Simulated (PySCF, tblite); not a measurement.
# CH₂O: fragmentation of the cation, part 2 of 4

tblite 0.8.0 and PySCF 2.14.0. Atoms count from 0.

### Step 10. Single point (CH2O): B3LYP-D3(BJ)/def2-TZVP

Geometry: PBE0-D3(BJ)/def2-SVP.

Job settings and geometry (Å):

```
{"job": {"kind": "sp", "xc": "B3LYP", "basis": "def2-TZVP", "d3": "d3bj", "grid": 2}, "charge": 0, "multiplicity": 1}
C      0.007208     0.002268    -0.011334
O      1.184402    -0.209219    -0.026818
H     -0.751834    -0.821009     0.007494
H     -0.418274     1.038252    -0.014582
```

The log of the run:

```text
coarse grid: 3416 points
cycle   1  E = -114.4431078488  dE =  2.207e-01  |g| = 7.672e-01  |ddm| = 1.457e+00
cycle   2  E = -113.8965901563  dE =  5.465e-01  |g| = 1.816e+00  |ddm| = 2.240e+00
cycle   3  E = -114.5560726867  dE = -6.595e-01  |g| = 5.047e-02  |ddm| = 1.850e+00
cycle   4  E = -114.5564481658  dE = -3.755e-04  |g| = 3.513e-02  |ddm| = 5.928e-02
cycle   5  E = -114.5567217624  dE = -2.736e-04  |g| = 7.264e-03  |ddm| = 2.360e-02
cycle   6  E = -114.5567325415  dE = -1.078e-05  |g| = 1.407e-03  |ddm| = 6.785e-03
cycle   7  E = -114.5567329191  dE = -3.776e-07  |g| = 1.020e-04  |ddm| = 1.371e-03
final grid: 33160 points
cycle   8  E = -114.5559233450  dE = -1.053e-05  |g| = 2.950e-03  |ddm| = 1.666e-02
cycle   9  E = -114.5559190863  dE =  4.259e-06  |g| = 5.621e-03  |ddm| = 3.550e-03
cycle  10  E = -114.5559249220  dE = -5.836e-06  |g| = 8.287e-04  |ddm| = 2.856e-03
cycle  11  E = -114.5559250551  dE = -1.331e-07  |g| = 6.939e-05  |ddm| = 6.726e-04
cycle  12  E = -114.5559250561  dE = -1.049e-09  |g| = 1.080e-05  |ddm| = 5.196e-05
converged SCF energy = -114.5559250561
```

It took 0.61 s on 1 thread of Arm Neoverse V1, shared host.

### Step 11. Single point (CH₂O+ (doublet)): B3LYP-D3(BJ)/def2-TZVP

Geometry: PBE0-D3(BJ)/def2-SVP, that of another charge or spin state.

Job settings and geometry (Å):

```
{"job": {"kind": "sp", "xc": "B3LYP", "basis": "def2-TZVP", "d3": "d3bj", "grid": 2}, "charge": 1, "multiplicity": 2}
C      0.007208     0.002268    -0.011334
O      1.184402    -0.209219    -0.026818
H     -0.751834    -0.821009     0.007494
H     -0.418274     1.038252    -0.014582
```

The log of the run:

```text
final grid: 33160 points
cycle   1  E = -113.9467070385  dE =  1.399e-01  |g| = 7.646e-01  |ddm| = 5.363e-01
cycle   2  E = -113.0169633782  dE =  9.297e-01  |g| = 1.598e+00  |ddm| = 1.025e+00
cycle   3  E = -114.1471827015  dE = -1.130e+00  |g| = 1.324e-01  |ddm| = 8.219e-01
cycle   4  E = -114.1552835889  dE = -8.101e-03  |g| = 5.299e-02  |ddm| = 9.641e-02
cycle   5  E = -114.1565859831  dE = -1.302e-03  |g| = 1.804e-02  |ddm| = 3.079e-02
cycle   6  E = -114.1567679227  dE = -1.819e-04  |g| = 4.852e-03  |ddm| = 1.112e-02
cycle   7  E = -114.1567919757  dE = -2.405e-05  |g| = 7.378e-04  |ddm| = 6.052e-03
cycle   8  E = -114.1567933164  dE = -1.341e-06  |g| = 3.089e-04  |ddm| = 1.342e-03
cycle   9  E = -114.1567936097  dE = -2.933e-07  |g| = 8.136e-05  |ddm| = 7.909e-04
cycle  10  E = -114.1567936259  dE = -1.624e-08  |g| = 2.816e-05  |ddm| = 1.915e-04
cycle  11  E = -114.1567936269  dE = -9.690e-10  |g| = 3.779e-06  |ddm| = 4.451e-05
converged SCF energy = -114.1567936269
```

Run time: 1.4 s. Hardware: 1 thread of Arm Neoverse V1, shared host.

### Step 12. Single point (CH2O): B3LYP-D3(BJ)/def2-TZVP

Geometry: PBE0-D3(BJ)/def2-SVP, that of another charge or spin state.

Job settings and geometry (Å):

```
{"job": {"kind": "sp", "xc": "B3LYP", "basis": "def2-TZVP", "d3": "d3bj", "grid": 2}, "charge": 0, "multiplicity": 1}
C     -0.001060     0.007992    -0.022282
O      1.167721    -0.193709    -0.047972
H     -0.725977    -0.859359     0.013770
H     -0.394468     1.068227    -0.034062
```

The log of the run:

```text
coarse grid: 3416 points
cycle   1  E = -114.4410003220  dE =  2.329e-01  |g| = 7.730e-01  |ddm| = 1.460e+00
cycle   2  E = -113.9112077560  dE =  5.298e-01  |g| = 1.800e+00  |ddm| = 2.332e+00
cycle   3  E = -114.5547960595  dE = -6.436e-01  |g| = 5.113e-02  |ddm| = 1.937e+00
cycle   4  E = -114.5551762806  dE = -3.802e-04  |g| = 3.586e-02  |ddm| = 6.023e-02
cycle   5  E = -114.5554640121  dE = -2.877e-04  |g| = 6.927e-03  |ddm| = 2.437e-02
cycle   6  E = -114.5554738121  dE = -9.800e-06  |g| = 1.293e-03  |ddm| = 6.784e-03
final grid: 33160 points
cycle   7  E = -114.5547632083  dE = -7.154e-06  |g| = 5.311e-03  |ddm| = 1.856e-02
cycle   8  E = -114.5547442186  dE =  1.899e-05  |g| = 1.154e-02  |ddm| = 7.481e-03
cycle   9  E = -114.5547683239  dE = -2.411e-05  |g| = 5.582e-04  |ddm| = 5.922e-03
cycle  10  E = -114.5547683908  dE = -6.684e-08  |g| = 6.543e-05  |ddm| = 5.191e-04
cycle  11  E = -114.5547683918  dE = -9.813e-10  |g| = 1.157e-05  |ddm| = 5.804e-05
converged SCF energy = -114.5547683918
```

Wall time 0.56 s (1 thread of Arm Neoverse V1, shared host).

### Step 13. Single point (CH₂O+ (doublet), C=[O+]): B3LYP-D3(BJ)/def2-TZVP

Geometry: PBE0-D3(BJ)/def2-SVP.

Job settings and geometry (Å):

```
{"job": {"kind": "sp", "xc": "B3LYP", "basis": "def2-TZVP", "d3": "d3bj", "grid": 2}, "charge": 1, "multiplicity": 2}
C     -0.001060     0.007992    -0.022282
O      1.167721    -0.193709    -0.047972
H     -0.725977    -0.859359     0.013770
H     -0.394468     1.068227    -0.034062
```

The log of the run:

```text
final grid: 33160 points
cycle   1  E = -113.9560383060  dE =  1.314e-01  |g| = 7.504e-01  |ddm| = 5.378e-01
cycle   2  E = -113.1035881233  dE =  8.525e-01  |g| = 1.549e+00  |ddm| = 9.941e-01
cycle   3  E = -114.1484989081  dE = -1.045e+00  |g| = 1.276e-01  |ddm| = 7.908e-01
cycle   4  E = -114.1559400968  dE = -7.441e-03  |g| = 5.036e-02  |ddm| = 9.261e-02
cycle   5  E = -114.1571275040  dE = -1.187e-03  |g| = 1.644e-02  |ddm| = 2.937e-02
cycle   6  E = -114.1572806566  dE = -1.532e-04  |g| = 4.167e-03  |ddm| = 1.045e-02
cycle   7  E = -114.1572994898  dE = -1.883e-05  |g| = 6.810e-04  |ddm| = 5.384e-03
cycle   8  E = -114.1573006005  dE = -1.111e-06  |g| = 2.789e-04  |ddm| = 1.221e-03
cycle   9  E = -114.1573008286  dE = -2.281e-07  |g| = 7.283e-05  |ddm| = 6.899e-04
cycle  10  E = -114.1573008410  dE = -1.243e-08  |g| = 2.334e-05  |ddm| = 1.645e-04
cycle  11  E = -114.1573008417  dE = -7.231e-10  |g| = 3.351e-06  |ddm| = 3.870e-05
converged SCF energy = -114.1573008417
```

It took 1.4 s on 1 thread of Arm Neoverse V1, shared host.

### Step 14. Harmonic vibrations (CHO+): PBE0-D3(BJ)/def2-SVP

Job settings and geometry (Å):

```
{"job": {"xc": "PBE0", "basis": "def2-SVP", "d3": "d3bj", "grid": 2, "kind": "hessian"}, "charge": 1, "multiplicity": 1}
C      0.267800     0.274131    -0.026077
O      1.143585    -0.398517    -0.049053
H     -0.612922     0.950898    -0.002880
```

The log of the run:

```text
coarse grid: 2792 points
cycle   1  E = -113.2088796739  dE =  6.801e-01  |g| = 6.441e-01  |ddm| = 1.891e+00
cycle   2  E = -112.7552879962  dE =  4.536e-01  |g| = 1.682e+00  |ddm| = 1.320e+00
cycle   3  E = -113.3086955751  dE = -5.534e-01  |g| = 6.158e-02  |ddm| = 8.873e-01
cycle   4  E = -113.3094937202  dE = -7.981e-04  |g| = 1.594e-02  |ddm| = 6.667e-02
cycle   5  E = -113.3095443179  dE = -5.060e-05  |g| = 1.146e-03  |ddm| = 1.126e-02
cycle   6  E = -113.3095445993  dE = -2.814e-07  |g| = 3.018e-04  |ddm| = 1.186e-03
final grid: 27792 points
cycle   7  E = -113.3329133347  dE =  1.249e-05  |g| = 1.142e-02  |ddm| = 1.234e-02
cycle   8  E = -113.3328024427  dE =  1.109e-04  |g| = 2.695e-02  |ddm| = 1.965e-02
cycle   9  E = -113.3329376318  dE = -1.352e-04  |g| = 7.535e-05  |ddm| = 1.387e-02
cycle  10  E = -113.3329376328  dE = -9.857e-10  |g| = 4.276e-05  |ddm| = 7.750e-05
cycle  11  E = -113.3329376332  dE = -3.390e-10  |g| = 5.940e-06  |ddm| = 2.786e-05
cycle  12  E = -113.3329376332  dE = -7.702e-12  |g| = 3.199e-07  |ddm| = 4.586e-06
converged SCF energy = -113.3329376332

mode    cm-1
  1     854.6
  2     854.6
  3    2312.1
  4    3246.1
ZPE 43.469  H(298)-E 52.482  G(298)-E -7.626 kJ/mol  S 201.60 J/(mol K)
```

Wall time 2.3 s (1 thread of Arm Neoverse V1, shared host).

Zero-point energy 43.47 kJ/mol (xTB gave 41.70).

### Step 15. Single point (CHO+): B3LYP-D3(BJ)/def2-TZVP

Geometry: PBE0-D3(BJ)/def2-SVP.

Job settings and geometry (Å):

```
{"job": {"kind": "sp", "xc": "B3LYP", "basis": "def2-TZVP", "d3": "d3bj", "grid": 2}, "charge": 1, "multiplicity": 1}
C      0.267800     0.274131    -0.026077
O      1.143585    -0.398517    -0.049053
H     -0.612922     0.950898    -0.002880
```

The log of the run:

```text
coarse grid: 2792 points
cycle   1  E = -113.4918541815  dE =  6.991e-01  |g| = 6.841e-01  |ddm| = 1.498e+00
cycle   2  E = -112.8817536690  dE =  6.101e-01  |g| = 1.945e+00  |ddm| = 1.063e+00
cycle   3  E = -113.5958951214  dE = -7.141e-01  |g| = 6.152e-02  |ddm| = 7.204e-01
cycle   4  E = -113.5965398373  dE = -6.447e-04  |g| = 2.352e-02  |ddm| = 4.262e-02
cycle   5  E = -113.5966333819  dE = -9.354e-05  |g| = 2.234e-03  |ddm| = 1.138e-02
cycle   6  E = -113.5966343408  dE = -9.589e-07  |g| = 4.866e-04  |ddm| = 1.269e-03
final grid: 27792 points
cycle   7  E = -113.5974349100  dE = -6.904e-06  |g| = 5.423e-03  |ddm| = 1.473e-02
cycle   8  E = -113.5974067977  dE =  2.811e-05  |g| = 1.377e-02  |ddm| = 6.893e-03
cycle   9  E = -113.5974400342  dE = -3.324e-05  |g| = 1.901e-04  |ddm| = 5.041e-03
cycle  10  E = -113.5974400404  dE = -6.195e-09  |g| = 5.045e-05  |ddm| = 1.411e-04
converged SCF energy = -113.5974400404
```

Run time: 0.43 s. Hardware: 1 thread of Arm Neoverse V1, shared host.

### Step 16. Single point (CO+ (doublet)): B3LYP-D3(BJ)/def2-TZVP

Geometry: PBE0-D3(BJ)/def2-SVP.

Job settings and geometry (Å):

```
{"job": {"kind": "sp", "xc": "B3LYP", "basis": "def2-TZVP", "d3": "d3bj", "grid": 2}, "charge": 1, "multiplicity": 2}
C      0.051875    -0.008880    -0.017604
O      1.145465    -0.195597    -0.049664
```

The log of the run:

```text
coarse grid: 2176 points
cycle   1  E = -112.6875450808  dE =  8.554e-01  |g| = 5.582e-01  |ddm| = 1.023e+00
cycle   2  E = -111.0844875357  dE =  1.603e+00  |g| = 2.078e+00  |ddm| = 1.104e+00
cycle   3  E = -112.8396515789  dE = -1.755e+00  |g| = 6.458e-02  |ddm| = 8.684e-01
cycle   4  E = -112.8415368485  dE = -1.885e-03  |g| = 2.718e-02  |ddm| = 5.372e-02
cycle   5  E = -112.8419432191  dE = -4.064e-04  |g| = 5.892e-03  |ddm| = 1.950e-02
cycle   6  E = -112.8420466782  dE = -1.035e-04  |g| = 3.397e-03  |ddm| = 1.217e-02
cycle   7  E = -112.8420867869  dE = -4.011e-05  |g| = 9.326e-04  |ddm| = 1.032e-02
cycle   8  E = -112.8420888266  dE = -2.040e-06  |g| = 2.806e-04  |ddm| = 2.342e-03
final grid: 22416 points
cycle   9  E = -112.8429024744  dE = -7.376e-06  |g| = 2.808e-03  |ddm| = 9.696e-03
cycle  10  E = -112.8428848473  dE =  1.763e-05  |g| = 7.583e-03  |ddm| = 3.869e-03
cycle  11  E = -112.8429052161  dE = -2.037e-05  |g| = 1.286e-04  |ddm| = 2.921e-03
cycle  12  E = -112.8429052331  dE = -1.706e-08  |g| = 5.460e-05  |ddm| = 1.343e-04
cycle  13  E = -112.8429052392  dE = -6.110e-09  |g| = 2.297e-05  |ddm| = 9.064e-05
converged SCF energy = -112.8429052392
```

Wall time 0.61 s (1 thread of Arm Neoverse V1, shared host).

### Step 17. Fragmentation of the cation: B3LYP-D3(BJ)/def2-TZVP

This step combines the energies above: geometries from PBE0-D3(BJ)/def2-SVP, zero-point and thermal terms from PBE0-D3(BJ)/def2-SVP.

Job settings and geometry (Å):

```
{"job": {"kind": "ms", "cap": 5, "geom": {"xc": "PBE0", "basis": "def2-SVP", "d3": "d3bj", "grid": 1}, "hess": 1, "level": {"xc": "B3LYP", "basis": "def2-TZVP", "d3": "d3bj"}}, "charge": 0, "multiplicity": 1}
C      0.007208     0.002268    -0.011334
O      1.184402    -0.209219    -0.026818
H     -0.751834    -0.821009     0.007494
H     -0.418274     1.038252    -0.014582
```

Output (the driver's rows laid out field by field):

```text
fragmentation thresholds of the radical cation, B3LYP-D3(BJ)/def2-TZVP // PBE0-D3(BJ)/def2-SVP

row 1
  mz                      29
  route                   bond cut
  ion                     formula CHO, charge 1, multiplicity 1, smiles C#[O+], kept yes, pieces 1, point_group Cinfv
  lost                    formula H, charge 0, multiplicity 2, smiles [H], kept yes, pieces 1
  threshold_ev            12.1377
  electronic_ev           12.4168
  enthalpy                1176.32

row 2
  mz                      28
  route                   H2 lost
  ion                     formula CO, charge 1, multiplicity 2, smiles [C]#[O+], kept yes, pieces 1, point_group Cinfv
  lost                    formula H2, charge 0, multiplicity 1, smiles [H][H], kept yes, pieces 1, point_group Dinfh
  threshold_ev            14.2036
  electronic_ev           14.5144
  enthalpy                1377.79
```

It took 27 s on 1 thread of Arm Neoverse V1, shared host.

Some single points behind these values are not shown above.

In short:

```tsv
quantity	value
vertical ionisation	10.86 eV
adiabatic ionisation	10.77 eV
```

Thresholds above the neutral molecule, for the routes that were computed (an m/z can be reached lower by another route):

```tsv
m/z	ion	lost	route	eV
29	C#[O+]	[H]	bond cut	12.14
28	[C]#[O+]	[H][H]	H2 lost	14.20
```

### Step 18. Single point (CH₂O): wavefunction

Geometry: PBE0-D3(BJ)/def2-SVP.

Job settings and geometry (Å):

```
{"job": {"kind": "sp", "xc": "CCSD(T)", "basis": "jun-cc-pV(T+d)Z", "grid": 2}, "charge": 0, "multiplicity": 1}
C      0.007208     0.002268    -0.011334
O      1.184402    -0.209219    -0.026818
H     -0.751834    -0.821009     0.007494
H     -0.418274     1.038252    -0.014582
```

Method: wavefunction single point, frozen core, gas phase.

The log of the run:

```text
final grid: 33160 points
cycle   1  E = -113.8118192075  dE =  1.887e-01  |g| = 6.661e-01  |ddm| = 1.186e+00
cycle   2  E = -113.8557621763  dE = -4.394e-02  |g| = 5.785e-01  |ddm| = 5.188e-01
cycle   3  E = -113.9121509292  dE = -5.639e-02  |g| = 4.635e-02  |ddm| = 2.306e-01
cycle   4  E = -113.9130643193  dE = -9.134e-04  |g| = 1.924e-02  |ddm| = 4.409e-02
cycle   5  E = -113.9132625162  dE = -1.982e-04  |g| = 7.811e-03  |ddm| = 1.912e-02
cycle   6  E = -113.9133165220  dE = -5.401e-05  |g| = 2.698e-03  |ddm| = 1.173e-02
cycle   7  E = -113.9133204822  dE = -3.960e-06  |g| = 3.968e-04  |ddm| = 3.550e-03
cycle   8  E = -113.9133205592  dE = -7.700e-08  |g| = 5.568e-05  |ddm| = 5.353e-04
cycle   9  E = -113.9133205613  dE = -2.117e-09  |g| = 1.116e-05  |ddm| = 9.395e-05
converged SCF energy = -113.9133205613
E(HF, exact integrals) = -113.9133763294
E(MP2) = -114.3110275593
E(CCSD) = -114.3208190819
E(CCSD(T)) = -114.3377937037
T1 diagnostic = 0.0155
```

Run time: 22 s. Hardware: 1 thread of Arm Neoverse V1, shared host; peak memory 0.87 GiB.

### Step 19. Single point (CH₂O+ (doublet)): wavefunction

Geometry: PBE0-D3(BJ)/def2-SVP, that of another charge or spin state.

Job settings and geometry (Å):

```
{"job": {"kind": "sp", "xc": "CCSD(T)", "basis": "jun-cc-pV(T+d)Z", "grid": 2}, "charge": 1, "multiplicity": 2}
C      0.007208     0.002268    -0.011334
O      1.184402    -0.209219    -0.026818
H     -0.751834    -0.821009     0.007494
H     -0.418274     1.038252    -0.014582
```

With the program's defaults for keys left out, this is: wavefunction single point, frozen core, gas phase.

The log of the run:

```text
final grid: 33160 points
cycle   1  E = -113.5287421190  dE = -5.620e-02  |g| = 2.240e-01  |ddm| = 2.486e-01
cycle   2  E = -113.5456075751  dE = -1.687e-02  |g| = 1.720e-01  |ddm| = 1.444e-01
cycle   3  E = -113.5578341010  dE = -1.223e-02  |g| = 4.673e-02  |ddm| = 6.790e-02
cycle   4  E = -113.5630810762  dE = -5.247e-03  |g| = 2.386e-02  |ddm| = 5.453e-02
cycle   5  E = -113.5646974259  dE = -1.616e-03  |g| = 1.020e-02  |ddm| = 3.885e-02
cycle   6  E = -113.5649088879  dE = -2.115e-04  |g| = 5.669e-03  |ddm| = 1.419e-02
cycle   7  E = -113.5649859561  dE = -7.707e-05  |g| = 3.311e-03  |ddm| = 1.067e-02
cycle   8  E = -113.5650198280  dE = -3.387e-05  |g| = 1.865e-03  |ddm| = 6.024e-03
cycle   9  E = -113.5650364909  dE = -1.666e-05  |g| = 8.570e-04  |ddm| = 6.320e-03
cycle  10  E = -113.5650393394  dE = -2.848e-06  |g| = 3.759e-04  |ddm| = 2.570e-03
cycle  11  E = -113.5650397608  dE = -4.214e-07  |g| = 9.316e-05  |ddm| = 1.314e-03
cycle  12  E = -113.5650397742  dE = -1.335e-08  |g| = 1.921e-05  |ddm| = 1.403e-04
cycle  13  E = -113.5650397746  dE = -4.144e-10  |g| = 4.505e-06  |ddm| = 2.382e-05
converged SCF energy = -113.5650397746
E(HF, exact integrals) = -113.5650910287
E(MP2) = -113.8955058910
E(CCSD) = -113.9239918553
E(CCSD(T)) = -113.9383666621
T1 diagnostic = 0.0556
```

Run time: 2 min. Hardware: 1 thread of Arm Neoverse V1, shared host; peak memory 5.5 GiB.

### Step 20. Single point (CH2O): wavefunction

Geometry: PBE0-D3(BJ)/def2-SVP, that of another charge or spin state.

Job settings and geometry (Å):

```
{"job": {"kind": "sp", "xc": "CCSD(T)", "basis": "jun-cc-pV(T+d)Z", "grid": 2}, "charge": 0, "multiplicity": 1}
C     -0.001060     0.007992    -0.022282
O      1.167721    -0.193709    -0.047972
H     -0.725977    -0.859359     0.013770
H     -0.394468     1.068227    -0.034062
```

Level: wavefunction single point, frozen core, gas phase.

The log of the run:

```text
final grid: 33160 points
cycle   1  E = -113.8112693858  dE =  2.032e-01  |g| = 6.674e-01  |ddm| = 1.189e+00
cycle   2  E = -113.8562550830  dE = -4.499e-02  |g| = 5.738e-01  |ddm| = 5.158e-01
cycle   3  E = -113.9114241651  dE = -5.517e-02  |g| = 4.594e-02  |ddm| = 2.283e-01
cycle   4  E = -113.9123329757  dE = -9.088e-04  |g| = 1.901e-02  |ddm| = 4.407e-02
cycle   5  E = -113.9125253451  dE = -1.924e-04  |g| = 7.697e-03  |ddm| = 1.888e-02
cycle   6  E = -113.9125770809  dE = -5.174e-05  |g| = 2.597e-03  |ddm| = 1.155e-02
cycle   7  E = -113.9125806754  dE = -3.595e-06  |g| = 3.780e-04  |ddm| = 3.361e-03
cycle   8  E = -113.9125807454  dE = -7.001e-08  |g| = 5.380e-05  |ddm| = 5.080e-04
cycle   9  E = -113.9125807475  dE = -2.019e-09  |g| = 1.052e-05  |ddm| = 9.347e-05
converged SCF energy = -113.9125807475
E(HF, exact integrals) = -113.9126392875
E(MP2) = -114.3093544795
E(CCSD) = -114.3194405348
E(CCSD(T)) = -114.3362555926
T1 diagnostic = 0.0151
```

Wall time 22 s (1 thread of Arm Neoverse V1, shared host); peak memory 0.91 GiB.

### Step 21. Single point (CH2O+ (doublet), C=[O+]): wavefunction

Geometry: PBE0-D3(BJ)/def2-SVP.

Job settings and geometry (Å):

```
{"job": {"kind": "sp", "xc": "CCSD(T)", "basis": "jun-cc-pV(T+d)Z", "grid": 2}, "charge": 1, "multiplicity": 2}
C     -0.001060     0.007992    -0.022282
O      1.167721    -0.193709    -0.047972
H     -0.725977    -0.859359     0.013770
H     -0.394468     1.068227    -0.034062
```

Level: wavefunction single point, frozen core, gas phase.

The log of the run:

```text
final grid: 33160 points
cycle   1  E = -113.5302797028  dE = -5.611e-02  |g| = 2.213e-01  |ddm| = 2.485e-01
cycle   2  E = -113.5468875479  dE = -1.661e-02  |g| = 1.681e-01  |ddm| = 1.418e-01
cycle   3  E = -113.5585213448  dE = -1.163e-02  |g| = 4.600e-02  |ddm| = 6.628e-02
cycle   4  E = -113.5635518959  dE = -5.031e-03  |g| = 2.348e-02  |ddm| = 5.333e-02
cycle   5  E = -113.5651066945  dE = -1.555e-03  |g| = 1.001e-02  |ddm| = 3.803e-02
cycle   6  E = -113.5653137212  dE = -2.070e-04  |g| = 5.496e-03  |ddm| = 1.415e-02
cycle   7  E = -113.5653866430  dE = -7.292e-05  |g| = 3.206e-03  |ddm| = 1.036e-02
cycle   8  E = -113.5654183272  dE = -3.168e-05  |g| = 1.771e-03  |ddm| = 5.858e-03
cycle   9  E = -113.5654330430  dE = -1.472e-05  |g| = 8.096e-04  |ddm| = 5.893e-03
cycle  10  E = -113.5654355361  dE = -2.493e-06  |g| = 3.462e-04  |ddm| = 2.358e-03
cycle  11  E = -113.5654359039  dE = -3.677e-07  |g| = 8.183e-05  |ddm| = 1.212e-03
cycle  12  E = -113.5654359141  dE = -1.024e-08  |g| = 1.753e-05  |ddm| = 1.234e-04
cycle  13  E = -113.5654359145  dE = -3.391e-10  |g| = 4.185e-06  |ddm| = 2.118e-05
converged SCF energy = -113.5654359145
E(HF, exact integrals) = -113.5654907815
E(MP2) = -113.8961991072
E(CCSD) = -113.9243365897
E(CCSD(T)) = -113.9386212415
T1 diagnostic = 0.0542
```

Wall time 1.8 min (1 thread of Arm Neoverse V1, shared host); peak memory 5.5 GiB.

(Continued in part 3 of 4.)
